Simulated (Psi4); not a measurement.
# C2HFN− (SMILES N#C[CH-]F): B2PLYP/3-21G (density fitting, density fitting for correlation, sweep point 2)

What is the energy change on altering one bond length of C2HFN− at B2PLYP/3-21G (density fitting, density fitting for correlation, sweep point 2)? 

The results are computed with Psi4 1.11.

### 1 The molecule

C2HFN− has 5 atoms, charge -1, and is taken as a singlet. SMILES: `N#C[CH-]F`. The coordinates come from a GFN2-xTB relaxation.

Bond lengths: N1–C2 1.174 Å, C2–C3 1.362 Å, C3–F4 1.446 Å, C3–H5 1.095 Å. Angles: N1–C2–C3 167.9°, C2–C3–F4 116.1°, C2–C3–H5 117.5°, F4–C3–H5 107.4°.

### 2 The energy at B2PLYP/3-21G (density fitting, density fitting for correlation, sweep point 2)

File input.dat:

```
memory 1600 MB

molecule mol {
  -1 1
  N     -1.23514389    -2.06590529     2.92387875
  C     -0.50442459    -0.88554456     1.19332425
  C      0.62986461     0.74944648    -0.43879441
  F     -1.04159814     2.19177995    -2.04751826
  H      2.15130201     0.01024232    -1.63089034
  units au
  symmetry c1
}

set {
  basis                3-21G
  puream               true
  scf_type             df
  dft_radial_points    99
  dft_spherical_points 590
  num_frozen_docc      4
}

energy("b2plyp")
print_variables()
```

Launch:

```
$ psi4 -i input.dat -o output.dat -n 1
```

output.dat:

```text
[...]
  Running in c1 symmetry.
[...]
  Nuclear repulsion =   90.997173911360036
[...]
  Multiplicity = 1
[...]
  Nalpha       = 15
  Nbeta        = 15
[...]
    Number of basis functions: 38
[...]
   @DF-RKS iter   1:  -229.55728767126982   -7.57151e-01   1.27740e-02 DIIS/ADIIS
[...]
   @DF-RKS iter  10:  -229.66408416782176   -2.00112e-09   1.67999e-07 DIIS
[...]
    Orbital Energies [Eh]
    ---------------------
    Doubly Occupied:
       1A    -24.946905     2A    -14.502590     3A    -10.353599
       4A    -10.351272     5A     -1.068949     6A     -0.794725
       7A     -0.579418     8A     -0.352280     9A     -0.300224
      10A     -0.253125    11A     -0.202355    12A     -0.183428
      13A     -0.166396    14A     -0.142071    15A      0.024759
[...]
  @DF-RKS Final Energy:  -229.66408416782176
   => Energetics <=
    Nuclear Repulsion Energy =             90.9971739113600364
    One-Electron Energy =                -503.0738217605821774
    Two-Electron Energy =                 196.1803517009807365
    DFT Exchange-Correlation Energy =     -13.7677880195803635
    Empirical Dispersion Energy =           0.0000000000000000
    VV10 Nonlocal Energy =                  0.0000000000000000
    Total Energy =                       -229.6640841678217555
[...]
 Multipole Moments:
 ------------------------------------------------------------------------------------
     Multipole            Electronic (a.u.)      Nuclear  (a.u.)        Total (a.u.)
 ------------------------------------------------------------------------------------
 L = 1.  Multiply by 2.5417464519 to convert [e a0] to [Debye]
 Dipole X            :         -1.4928228            1.5864210            0.0935982
 Dipole Y            :          1.3060003           -1.0849946            0.2210057
 Dipole Z            :         -1.1031422            0.2093241           -0.8938181
 Magnitude           :                                                    0.9254810
[...]
```

Run time: 4.2 s. Hardware: 1 thread of Intel Xeon Platinum 8488C (Sapphire Rapids), shared host; peak memory 0.47 GiB.

### 3 The distorted shape

File job.in:

```
memory 1600 mb

molecule molecule1 {
  -1 1
  N     -1.99587015    -1.69629943     3.51993238
  C     -1.26515085    -0.51593870     1.78937789
  C     -0.13086164     1.11905235     0.15725923
  F     -1.80232440     2.56138581    -1.45146462
  H      2.15130201     0.01024232    -1.63089034
  units bohr
  symmetry c1
}

set {
  puream               true
  scf_type             df
  dft_radial_points    99
  dft_spherical_points 590
  num_frozen_docc      4
}

result, w = energy('b2plyp/3-21G', return_wfn=True)
print_variables()
```

Launch:

```
$ psi4 -i job.in -o job.out -n 1
```

job.out:

```text
[...]
  Running in c1 symmetry.
[...]
  Nuclear repulsion =   89.220645314056526
[...]
  Multiplicity = 1
[...]
  Nalpha       = 15
  Nbeta        = 15
[...]
    Number of basis functions: 38
[...]
   @DF-RKS iter   1:  -229.44023929857241   -8.38400e-01   1.37231e-02 DIIS/ADIIS
[...]
   @DF-RKS iter  10:  -229.59116330074337   -2.00200e-08   4.72668e-07 DIIS
[...]
    Orbital Energies [Eh]
    ---------------------
    Doubly Occupied:
       1A    -24.979250     2A    -14.527893     3A    -10.410716
       4A    -10.373549     5A     -1.095311     6A     -0.816064
       7A     -0.585823     8A     -0.348094     9A     -0.286477
      10A     -0.276012    11A     -0.213428    12A     -0.193659
      13A     -0.179180    14A     -0.132948    15A      0.007420
[...]
  @DF-RKS Final Energy:  -229.59116330074337
   => Energetics <=
    Nuclear Repulsion Energy =             89.2206453140565259
    One-Electron Energy =                -498.9472113256236412
    Two-Electron Energy =                 193.8321366788435682
    DFT Exchange-Correlation Energy =     -13.6967339680198403
    Empirical Dispersion Energy =           0.0000000000000000
    VV10 Nonlocal Energy =                  0.0000000000000000
    Total Energy =                       -229.5911633007433750
[...]
 Multipole Moments:
 ------------------------------------------------------------------------------------
     Multipole            Electronic (a.u.)      Nuclear  (a.u.)        Total (a.u.)
 ------------------------------------------------------------------------------------
 L = 1.  Multiply by 2.5417464519 to convert [e a0] to [Debye]
 Dipole X            :         -2.3814428            1.9638693           -0.4175736
 Dipole Y            :          1.5424691           -1.2683813            0.2740878
 Dipole Z            :         -0.4691801           -0.0864188           -0.5555990
 Magnitude           :                                                    0.7471158
[...]
```

Wall time 4.2 s (1 thread of Intel Xeon Platinum 8488C (Sapphire Rapids), shared host); peak memory 0.47 GiB.

### 4 Results

Level: B2PLYP/3-21G (density fitting, density fitting for correlation, sweep point 2), 4 core orbitals frozen.

| quantity | value |
| --- | --- |
| first shape: total energy | -229.80043 Eh |
| first shape: HOMO energy (SCF part's orbitals) | 0.67 eV |
| first shape: LUMO energy (SCF part's orbitals) | 8.80 eV |
| first shape: HOMO–LUMO gap (to an unbound level, set by the basis) | 8.13 eV |
| distorted shape: total energy | -229.73399 Eh |
| distorted shape: HOMO energy (SCF part's orbitals) | 0.20 eV |
| distorted shape: LUMO energy (SCF part's orbitals) | 6.94 eV |
| distorted shape: HOMO–LUMO gap (to an unbound level, set by the basis) | 6.74 eV |
| energy change with the C3–H5 bond stretched from 1.095 to 1.643 Å | 1.808 eV |

**Reading.** With the C3–H5 bond stretched from 1.095 to 1.643 Å the energy rises by 1.81 eV (42 kcal/mol). The first shape isn't relaxed at this level, so the change isn't measured from a minimum. The HOMO (first shape) lies at positive energy, 0.67 eV; only total energies tell whether the electron is bound. The HOMO (distorted shape) lies at positive energy, 0.20 eV; only total energies tell whether the electron is bound.
